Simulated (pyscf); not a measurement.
Multi-bond step: Cl–GeH₂–Cl + HCl -> Cl–GeH: [singlet] + HCl + HCl

Gas phase, singlet surface, charge 0. Bonds broken: Ge2–Cl3, Ge2–H4, Cl6–H7. Bonds formed: Cl3–H7, H4–Cl6. Structures and frequencies: ωB97X-D3(BJ)/def2-SVP in PySCF.

Transition state (Å):

```xyz
7

Cl     2.3634     0.3871    -1.4220
Ge     0.7947    -0.6981    -0.3973
Cl     1.5193    -0.4496     1.9408
H     -0.6244     0.2438     0.3385
H      1.2714    -2.1688    -0.5430
Cl    -1.2008     0.9740     1.5679
H      0.2874     0.2981     2.0504
```

One imaginary mode, 1178i cm⁻¹; descent along it reached the two sides named, in the forms told below.

| bond | change | reactant side (Å) | saddle | product side |
|---|---|---|---|---|
| Ge2–Cl3 | breaks | 2.163 | 2.460 | 2.8 |
| Ge2–H4 | breaks | 1.521 | 1.855 | 2.554 |
| Cl6–H7 | breaks | 1.288 | 1.704 | 2.321 |
| Cl3–H7 | forms | 2.479 | 1.445 | 1.300 |
| H4–Cl6 | forms | 3.2 | 1.542 | 1.303 |

Electronic energies relative to the separated reactants (kJ/mol):

| level | barrier | reaction energy | reverse barrier |
|---|---|---|---|
| ωB97X-D3(BJ)/def2-TZVP | 176.1 | +204.0 | -27.8 |
| PBE/def2-TZVP | 110.9 | +170.2 | -59.3 |
| r²SCAN/def2-TZVP | 135.2 | +197.1 | -61.9 |
| B3LYP-D3(BJ)/def2-TZVP | 138.9 | +170.1 | -31.2 |
| PBE0-D3(BJ)/def2-TZVP | 140.5 | +193.0 | -52.5 |
| M06-2X/def2-TZVP | 175.3 | +196.2 | -21.0 |
| ωB97M-D3(BJ)/def2-TZVP | 170.7 | +175.1 | -4.4 |
| HF/def2-TZVP | 279.2 | +184.4 | 94.8 |

With ωB97M-D3(BJ)/def2-TZVP energies and thermal terms (ideal gas, 1 atm, RRHO with modes under 100 cm⁻¹ raised to 100, one conformer, R ln 2 for rigid chiral ones), in kJ/mol:

| T (K) | ΔH‡ | ΔG‡ | ΔH | ΔG |
|---|---|---|---|---|
| 298 | 158.6 | 198.2 | +167.0 | +122.0 |
| 600 | 159.7 | 238.1 | +166.5 | +76.3 |
| 900 | 162.5 | 276.7 | +163.9 | +31.8 |
| 1200 | 165.5 | 314.3 | +160.5 | -11.8 |

On the product side the descent ends in a bound adduct, 55.1 kJ/mol under the separated species and 27.2 kJ/mol under the saddle at ωB97X-D3(BJ)/def2-TZVP. At ωB97X-D3(BJ), B3LYP-D3(BJ), PBE0-D3(BJ), M06-2X, ωB97M-D3(BJ) the saddle lies under the separated products, which points to a path from their complex (located at ωB97X-D3(BJ) alone), and parting the products costs more than the saddle. At PBE and r²SCAN this geometry also lies under the separated products, by more than the adduct's depth at ωB97X-D3(BJ). Without the adduct's energy at those two levels, these single points don't tell whether a reverse barrier from it remains. This is the saddle that the search found; another between the same sides may lie lower. Elements up to Kr have no core potential and no relativistic terms here.
